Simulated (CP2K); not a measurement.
# C3H3F (SMILES C=C=CF) at PBE0-D3(BJ)/DZVP-MOLOPT-PBE0-GTH (core potential, admm exchange BECKE88X, admm type ADMMS, ngrids 5), part 2 of 2

CP2K 2026.2. Earlier steps stand in the parts before.

## 3. The distorted shape at the same level

The input, run.inp:

```
&GLOBAL
  PROJECT run
  RUN_TYPE ENERGY_FORCE
  PRINT_LEVEL MEDIUM
&END

&FORCE_EVAL
  METHOD Quickstep
  &DFT
    BASIS_SET_FILE_NAME BASIS_MOLOPT_UZH
    BASIS_SET_FILE_NAME BASIS_ADMM_UZH
    POTENTIAL_FILE_NAME POTENTIAL_UZH
    CHARGE 0
    MULTIPLICITY 1
    &QS
      METHOD GAPW
      EPS_DEFAULT 1.0E-10
    &END
    &MGRID
      CUTOFF 250
      REL_CUTOFF 50
      NGRIDS 5
    &END
    &POISSON
      PERIODIC NONE
      POISSON_SOLVER WAVELET
    &END
    &SCF
      SCF_GUESS ATOMIC
      EPS_SCF 1.0E-06
      MAX_SCF 100
      ADDED_MOS 3
      &DIAGONALIZATION
        ALGORITHM STANDARD
      &END
      &MIXING
        METHOD DIRECT_P_MIXING
        ALPHA 0.4
      &END
    &END
    &XC
      &XC_FUNCTIONAL
        &PBE
          SCALE_X 0.75
          SCALE_C 1.0
        &END
      &END
      &HF
        FRACTION 0.25
        &SCREENING
          EPS_SCHWARZ 1.0E-09
          SCREEN_ON_INITIAL_P F
        &END
        &INTERACTION_POTENTIAL
          POTENTIAL_TYPE COULOMB
        &END
        &MEMORY
          MAX_MEMORY 1050
        &END
      &END
      &VDW_POTENTIAL
        POTENTIAL_TYPE PAIR_POTENTIAL
        &PAIR_POTENTIAL
          TYPE DFTD3(BJ)
          PARAMETER_FILE_NAME dftd3.dat
          REFERENCE_FUNCTIONAL PBE0
          R_CUTOFF 15
        &END
      &END
    &END
    &AUXILIARY_DENSITY_MATRIX_METHOD
      ADMM_TYPE ADMMS
      EXCH_CORRECTION_FUNC BECKE88X
    &END
    &PRINT
      &MOMENTS
        PERIODIC F
        REFERENCE COM
        MAX_MOMENT 1
      &END
      &MO ON
        ENERGIES T
        OCCUPATION_NUMBERS T
        NDIGITS 6
        &EACH
          QS_SCF 0
        &END
        ADD_LAST NUMERIC
      &END
      &HIRSHFELD OFF
      &END
      &E_DENSITY_CUBE
        STRIDE 2 2 2
      &END
      &ELF_CUBE
        STRIDE 2 2 2
      &END
      &V_HARTREE_CUBE
        STRIDE 2 2 2
      &END
      &OVERLAP_CONDITION ON
      &END
      &KINETIC_ENERGY ON
      &END
    &END
  &END
  &SUBSYS
    &CELL
      ABC [angstrom] 11.7 11.7 11.7
      PERIODIC NONE
    &END
    &COORD
      C      5.102840     6.256274     5.917810
      C      5.993630     5.319214     5.930380
      C      6.882500     4.375604     5.953020
      F      7.031110     3.485664     4.945030
      H      4.113570     6.104454     6.320860
      H      5.529069     8.214336     5.116733
      H      7.586430     4.201954     6.754970
    &END
    &KIND C
      BASIS_SET ORB DZVP-MOLOPT-PBE0-GTH-q4
      BASIS_SET AUX_FIT admm-dz-q4
      POTENTIAL GTH-PBE0-q4
    &END
    &KIND F
      BASIS_SET ORB DZVP-MOLOPT-PBE0-GTH-q7
      BASIS_SET AUX_FIT admm-dz-q7
      POTENTIAL GTH-PBE0-q7
    &END
    &KIND H
      BASIS_SET ORB DZVP-MOLOPT-PBE0-GTH-q1
      BASIS_SET AUX_FIT admm-dz-q1
      POTENTIAL GTH-PBE0-q1
    &END
  &END
  &PRINT
    &FORCES ON
    &END
  &END
&END
```

Started as:

```bash
$ OMP_NUM_THREADS=1 cp2k.psmp -i run.inp > run.out 2>&1
```

Standard output:

```text
CP2K| version string:                                       CP2K version 2026.2
 CP2K| Input file name                                                   run.inp

 GLOBAL| Basis set file name                                    BASIS_MOLOPT_UZH
 GLOBAL| Potential file name                                       POTENTIAL_UZH
 GLOBAL| Coordinate file name                                      __STD_INPUT__
 GLOBAL| Method name                                                        CP2K
 GLOBAL| Project name                                                        run
 GLOBAL| Run type                                                   ENERGY_FORCE
 GLOBAL| FFT library                                                       FFTW3
 GLOBAL| Diagonalization library                                       ScaLAPACK
 GLOBAL| Global print level                                               MEDIUM
 GLOBAL| Total number of message passing processes                             1
 GLOBAL| Number of threads for this process                                    1
 GLOBAL| CPU model name                                                  UNKNOWN

 CELL| Volume [angstrom^3]:                                          1601.613000
 CELL| Vector a [angstrom]:      11.700     0.000     0.000   |a| =    11.700000
 CELL| Vector b [angstrom]:       0.000    11.700     0.000   |b| =    11.700000
 CELL| Vector c [angstrom]:       0.000     0.000    11.700   |c| =    11.700000
 CELL| Angle (b,c), alpha [degree]:                                    90.000000
 CELL| Angle (a,c), beta  [degree]:                                    90.000000
 CELL| Angle (a,b), gamma [degree]:                                    90.000000
 CELL| Numerically orthorhombic:                                             YES
 CELL| Periodicity                                                          NONE

 GENERATE|  Preliminary Number of Bonds generated:                             0
 GENERATE|  Achieved consistency in connectivity generation.

 DFT| Spin restricted Kohn-Sham (RKS) calculation                            RKS
 DFT| Multiplicity                                                             1
 DFT| Number of spin states                                                    1
 DFT| Charge                                                                   0
 DFT| Self-interaction correction (SIC)                                       NO
 DFT| Cutoffs: density                                              1.000000E-10
 DFT|          gradient                                             1.000000E-10
 DFT|          tau                                                  1.000000E-10
 DFT|          cutoff_smoothing_range                               0.000000E+00
 DFT| XC density smoothing                                                  NONE
 DFT| XC derivatives                                                          PW

 FUNCTIONAL| PBE:

 vdW POTENTIAL|                                                   Pair Potential
 vdW POTENTIAL|          DFT-D3 (Version 3.1)
 vdW POTENTIAL|          Potential Form: S. Grimme et al, JCP 132: 154104 (2010)
 vdW POTENTIAL|          BJ Damping: S. Grimme et al, JCC 32: 1456 (2011)
 vdW POTENTIAL|          Cutoff Radius [Bohr]:                             28.35
 vdW POTENTIAL|          s6 Scaling Factor:                               1.0000
 vdW POTENTIAL|          a1 Damping Factor:                               0.4145
 vdW POTENTIAL|          s8 Scaling Factor:                               1.2177
 vdW POTENTIAL|          a2 Damping Factor:                               4.8593
 vdW POTENTIAL|          Cutoff for CN calculation:                   0.1000E-05

 QS| Method:                                                                GAPW
 QS| Density plane wave grid type                        NON-SPHERICAL FULLSPACE
 QS| Number of grid levels:                                                    5
 QS| Density cutoff [a.u.]:                                                125.0
 QS| Multi grid cutoff [a.u.]: 1) grid level                               125.0
 QS|                           2) grid level                                41.7
 QS|                           3) grid level                                13.9
 QS|                           4) grid level                                 4.6
 QS|                           5) grid level                                 1.5
 QS| Grid level progression factor:                                          3.0
 QS| Relative density cutoff [a.u.]:                                        25.0
 QS| Interaction thresholds: eps_pgf_orb:                                1.0E-05
 QS|                         eps_filter_matrix:                          0.0E+00
 QS|                         eps_core_charge:                            1.0E-12
 QS|                         eps_rho_gspace:                             1.0E-10
 QS|                         eps_rho_rspace:                             1.0E-10
 QS|                         eps_gvg_rspace:                             1.0E-05
 QS|                         eps_ppl:                                    1.0E-02
 QS|                         eps_ppnl:                                   1.0E-07
 QS| GAPW|      One center basis from orbital basis primitives
 QS| GAPW|                   eps_fit:                                    1.0E-04
 QS| GAPW|                   eps_iso:                                    1.0E-12
 QS| GAPW|                   eps_svd:                                    1.0E-08
 QS| GAPW|                   eps_cpc:                                    1.0E-10
 QS| GAPW|   atom-r-grid: quadrature:                                     GC_LOG
 QS| GAPW|      atom-s-grid:  max l :                                          4
[... 241 lines left out ...]
  Step     Update method      Time    Convergence         Total energy    Change
[... 16 lines left out ...]
    18 DIIS/Diag.  0.12E-05    1.9     0.00000127       -42.7621773267 -3.87E-12
    19 DIIS/Diag.  0.25E-06    1.9     0.00000030       -42.7621773267 -6.89E-13

  *** SCF run converged in    19 steps ***

  Electronic density on regular grids:        -20.8801646733        1.1198353267
  Core density on regular grids:               22.0000000000       -0.0000000000
  Hard and soft densities (Lebedev):          -82.9173599658      -81.7975249397
  Total Rho_soft + Rho1_hard - Rho1_soft      -21.9999996994
  Total charge density (r-space):               0.0000003006
  Total Rho_soft + Rho0_soft (g-space):         0.0000002295

  Overlap energy of the core charge distribution:               0.00000570503552
  Self energy of the core charge distribution:               -109.62307772271947
  Core Hamiltonian energy:                                     31.63643089168243
  Hartree energy:                                              56.63195078956250
  Exchange-correlation energy:                                 -6.81232615036168
  Hartree-Fock Exchange energy:                                -2.40998201785809
  Dispersion energy:                                           -0.00315891712704

  GAPW| Exc from hard and soft atomic rho1:                    -1.37126559330595
  GAPW| local Eh = 1 center integrals:                        -10.81075431156015

  Total energy:                                               -42.76217732665194

 MO| EIGENVALUES AND OCCUPATION NUMBERS
 MO|
 MO|  Index      Eigenvalue [a.u.]        Eigenvalue [eV]             Occupation
 MO|      1              -1.290884             -35.126752               2.000000
 MO|      2              -0.847134             -23.051679               2.000000
 MO|      3              -0.744998             -20.272422               2.000000
[... 10 lines of this table left out ...]
 MO|     14               0.055635               1.513917               0.000000
 MO| Sum:                                                              22.000000
 MO| E(Fermi):           -0.261156 a.u.         -7.106408 eV
 MO| Band gap:            0.158847 a.u.          4.322440 eV

 The electron density is written in Cube    file format to the file:

 run-ELECTRON_DENSITY-1_0.cube

 Soft electronic charge (R-space) :      -20.8801647249
 Hard electronic charge (R-space) :       -1.1198350254
 Total electronic charge (R-space):      -21.9999997504

 !-----------------------------------------------------------------------------!
                     Mulliken Population Analysis

 #  Atom  Element  Kind  Atomic population                           Net charge
       1     C        1          4.258716                             -0.258716
       2     C        1          3.916447                              0.083553
       3     C        1          3.846959                              0.153041
       4     F        2          7.216614                             -0.216614
       5     H        3          0.948312                              0.051688
       6     H        3          0.832612                              0.167388
       7     H        3          0.980341                              0.019659
 # Total charge                             22.000000                  0.000000

 !-----------------------------------------------------------------------------!
  Electronic kinetic energy:                                  33.21574343504185

 ELECTRIC/MAGNETIC MOMENTS
  Reference Point [Bohr]             11.94249701      8.99949244     10.61454434
  Charges
    Electronic=    -22.00000000    Core=    22.00000000    Total=     0.00000000
  Dipoles are based on the traditional operator.
  Dipole moment [Debye]
    X= -0.1690970E+00 Y=  0.9429488E+00 Z=  0.1129221E+01  Total=      1.4808394

 *** WARNING in qs_scf_post_gpw.F:1989 :: ELF not implemented for GAPW ***
 *** calculations!                                                     ***

 ENERGY| Total FORCE_EVAL ( QS ) energy [hartree]            -42.762177326652001

 FORCES| Atomic forces [hartree/bohr]
 FORCES|   Atom     x               y               z               |f|
 FORCES|      1  1.68570406E-02  3.83477719E-02 -1.73686053E-02   4.53473249E-02
 FORCES|      2 -1.87419711E-02  2.98972099E-02 -9.53265150E-03   3.65510066E-02
 FORCES|      3  2.35092183E-02 -1.46935815E-02  9.64668074E-03   2.93537584E-02
[... 4 lines of this table left out ...]
 FORCES| Sum     4.45037994E-05 -4.95663228E-05 -7.53433973E-05
 FORCES| Total atomic force                                       1.00568564E-04

 MEMORY| Estimated peak process memory [MiB]                                 896

 -------------------------------------------------------------------------------
 ----                             MULTIGRID INFO                            ----
 -------------------------------------------------------------------------------
 count for grid        1:          16848          cutoff [a.u.]          125.00
 count for grid        2:           4641          cutoff [a.u.]           41.67
 count for grid        3:           2231          cutoff [a.u.]           13.89
 count for grid        4:            196          cutoff [a.u.]            4.63
 count for grid        5:              0          cutoff [a.u.]            1.54
 total gridlevel count  :          23916

 -------------------------------------------------------------------------------
 -                                                                             -
 -                                T I M I N G                                  -
 -                                                                             -
 -------------------------------------------------------------------------------
 SUBROUTINE                       CALLS  ASD         SELF TIME        TOTAL TIME
                                MAXIMUM       AVERAGE  MAXIMUM  AVERAGE  MAXIMUM
 CP2K                                 1  1.0    0.008    0.008   40.550   40.550
 qs_forces                            1  2.0    0.000    0.000   39.923   39.923
 qs_energies                          1  3.0    0.000    0.000   37.833   37.833
 scf_env_do_scf                       1  4.0    0.000    0.000   37.393   37.393
 scf_env_do_scf_inner_loop           19  5.0    0.001    0.001   37.393   37.393
 rebuild_ks_matrix                   20  6.8    0.000    0.000   36.943   36.943
 qs_ks_build_kohn_sham_matrix        20  7.8    0.003    0.003   36.943   36.943
 qs_ks_update_qs_env                 19  6.0    0.000    0.000   34.863   34.863
 fft_wrap_pw1pw2                    800 11.5    0.012    0.012   22.864   22.864
 fft_wrap_pw1pw2_130                480 12.8    0.121    0.121   22.038   22.038
 qs_vxc_create                       40  8.8    0.001    0.001   21.462   21.462
 xc_vxc_pw_create                    40  9.8    0.319    0.319   21.462   21.462
 fft3d_s                            801 13.5   14.236   14.236   14.246   14.246
 xc_rho_set_and_dset_create          40 10.8    1.215    1.215   12.115   12.115
 xc_pw_derive                       240 11.8    0.002    0.002   12.062   12.062
 -------------------------------------------------------------------------------

 -------------------------------------------------------------------------------
```

Wall time 41 s (1 thread of Arm Neoverse V1, shared host); peak memory 0.92 GiB.

Atomic charges (e):

| atom | Mulliken |
| --- | --- |
| C1 | -0.259 |
| C2 | +0.084 |
| C3 | +0.153 |
| F4 | -0.217 |
| H5 | +0.052 |
| H6 | +0.167 |
| H7 | +0.020 |

## 4. Results

This closing draws on all 2 parts.

At PBE0-D3(BJ)/DZVP-MOLOPT-PBE0-GTH (core potential, admm exchange BECKE88X, admm type ADMMS, ngrids 5):

```
                                                         quantity         value
                                        first shape: total energy  -42.92260 Eh
                                       first shape: dipole moment        1.87 D
                                         first shape: HOMO energy      -7.54 eV
                                         first shape: LUMO energy      -0.73 eV
                                       first shape: HOMO–LUMO gap       6.81 eV
                                   first shape: dispersion energy  -7.91 kJ/mol
                            first shape: largest force on an atom    1.093 eV/Å
                                    distorted shape: total energy  -42.76218 Eh
                                   distorted shape: dipole moment        1.48 D
                                     distorted shape: HOMO energy      -7.11 eV
                                     distorted shape: LUMO energy      -2.78 eV
                                   distorted shape: HOMO–LUMO gap       4.32 eV
                               distorted shape: dispersion energy  -8.29 kJ/mol
                        distorted shape: largest force on an atom    3.346 eV/Å
energy change with the C1–H6 bond stretched from 1.079 to 2.158 Å      4.365 eV
```

**Reading.** With the C1–H6 bond stretched from 1.079 to 2.158 Å the energy rises by 4.37 eV (101 kcal/mol). The first shape isn't relaxed at this level, so the change isn't measured from a minimum. A restricted reference can't describe the breaking bond well at this length. The largest force (first shape) is 1.09 eV/Å: the shape isn't a stationary point for this species at this level.
